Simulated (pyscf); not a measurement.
Elementary routes open to F–SiH₂–O–SiH₃ (SMILES F[SiH2]O[SiH3]) + H• (SMILES [H]) in the gas phase (doublet surface):
A. F–SiH•–O–SiH₃ (SMILES F[SiH]O[SiH3]) + H₂ (SMILES [H][H]) (H–Si broken; H–H formed)
B. F–SiH₂–O–SiH₂• (SMILES F[SiH2]O[SiH2]) + H₂ (SMILES [H][H]) (H–Si broken; H–H formed)

PySCF, gas phase, ωB97X-D3(BJ)/def2-SVP geometries.

### Question
Rank the routes by free-energy barrier at 298 K, lowest first, for ωB97M-D3(BJ)/def2-TZVP energies (ideal gas, 1 atm, RRHO with modes under 100 cm⁻¹ raised to 100, one conformer, R ln 2 for chiral ones without a mode under 150 cm⁻¹).

### Answer
B (42.0 kJ/mol), A (44.9 kJ/mol)

Route B is the fastest of these, ahead of the next by 2.9 kJ/mol. The most stable products are those of B (ΔG = -45.8 kJ/mol), so kinetics and thermodynamics agree. At 1200 K B is still the fastest. Only these routes are compared; each barrier is that of the saddle found, and lower ones may exist.
